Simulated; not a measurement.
Input file for the program: U-wB97X-V/def2-TZVPPD on NaCl, a point of a bond scan (R = 1.890 Å). Files ending in .json are basis or fitting sets from the Basis Set Exchange.

Input:
```yaml
crystal:
  periodic: [false, false, false]
  atoms:
    - {symbol: Na, position_ang: [-0.00000000, -0.00000000, -1.43463971]}
    - {symbol: Cl, position_ang: [0.00000000, 0.00000000, 0.45570909]}
basis:
  gaussian:
    orbitals: def2-TZVPPD.json
hamiltonian:
  xc: {name: wB97X-V}
magnetization: {spin_polarized: true, initial_magnetization: 0}
```

Output:

```
Functional definition: wB97X-V
[...]
integrals: 0.04 GiB planned
645 factors; their error is unknown
integrals: 0.07 GiB planned
197 factors; integrals over basis functions are off by at most 3.0e-5 eV
mean field: 0.45 GiB planned
mean field evaluation 1: about -16935.4839 eV, gradient 1.6e1 eV
mean field evaluation 2: about -16936.3758 eV, gradient 1.2e1 eV
mean field evaluation 4: about -16936.8041 eV, gradient 1.1e-1 eV
mean field evaluation 8: about -16936.8419 eV, gradient 1.8e-2 eV
mean field evaluation 16: about -16936.8419 eV, gradient 5.4e-5 eV
mean field -16936.84188464 eV, -622.4174590567 hartree, gradient 5.4e-5 eV, S^2 0.000000; 0 other end points of the search recorded, 0 dependent functions left out
reference -16936.84188264 eV, -622.4174589833 hartree; 14, 14 occupied and 72, 72 virtual orbitals, 645 factors
Total energy: -16936.84188264 eV, -622.4174589833 hartree
```

Self-consistency was reached.

Cost: around 9 core-seconds (rough).
